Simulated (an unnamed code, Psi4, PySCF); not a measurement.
Complex: H2O (SMILES O) (first 3 atoms) with CH4O (SMILES CO); geometry from B3LYP-D3(BJ)/def2-TZVP, rigid monomers moved along the line of their centres of mass till H3···O5 is 3.40 Å.
(charge 0, multiplicity 1):
```xyz
9

O     -0.11369     0.04846    -0.30979
H      0.66020    -0.16211    -0.84044
H      0.09777    -0.25651     0.58884
C      0.38418     0.79265     4.55544
O      0.51715    -0.49666     3.95251
H     -0.60340     1.22385     4.37216
H      1.13276     1.43124     4.09150
H      0.57202     0.74893     5.63164
H     -0.14891    -1.08610     4.32116
```

Interaction energies are E(AB) − E(A) − E(B) at the monomers' geometry in the complex; basis-set methods are counterpoise corrected. Rows marked so take none.

Frozen-core correlation. CBS: X⁻³ extrapolation of the correlation energy, Hartree–Fock from the larger set. Rows in 3-21G carry no dispersion term and start afresh at each structure.

Run with the unnamed code (Gaussian basis) for Hartree–Fock, density functionals and correlated methods; Psi4 for SAPT; PySCF for 3-21G rows. Each number belongs to the level named beside it.

Q: Predict the interaction energy from B3LYP/3-21G (no counterpoise).

A: -7 kJ/mol

The unnamed code is a first-principles code.
